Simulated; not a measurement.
A made-up structure of C$_{2}$HF$_{2}$ (charge -1), singlet:

| atom | x (Å) | y (Å) | z (Å) |
| --- | --- | --- | --- |
| C1 | 0.1478 | 1.1844 | 0.1894 |
| C2 | 0.1696 | -0.2728 | 0.1410 |
| F3 | 1.0914 | -1.2110 | 0.9326 |
| F4 | -0.6882 | -1.2961 | -0.6845 |
| H5 | -0.7206 | 1.5956 | -0.5785 |

It is relaxed with PBE-D4/def2-SVPD and then PBE0-D4/def2-TZVPD. Atoms count as bonded within 1.22 times the sum of their covalent radii (H–H: 0.88 Å). The end point is not checked to be a true minimum.

Question: Does its bonding change? (Judge from chemistry; the calculation decides.)

Answer: By the calculation: No: no bond forms or breaks.

Where it ends: The first stage lowers the energy by 1.09 eV in 7 steps. It ends as C₂HF₂ ([CH][C]([F])[F]), total charge -1:
```
5
angstrom
C 0.1320 1.0575 0.1691
C 0.1513 -0.2437 0.1258
F 0.9744 -1.0814 0.8326
F -0.6146 -1.1574 -0.6112
H -0.6432 1.4250 -0.5163
```

Labels in which every atom is bracketed show which atoms are joined, not bond orders.

For scale, one of the runs: PBE0-D4/def2-TZVPD relaxation, 163 basis functions, launched by `dft run in.yaml --threads 2 --pin off --events-out ev --progress --plain --max-ram 4352MiB`. Hardware: 2 CPU threads of an Intel Xeon 6975P-C, shared host. Wall time about 13 s.
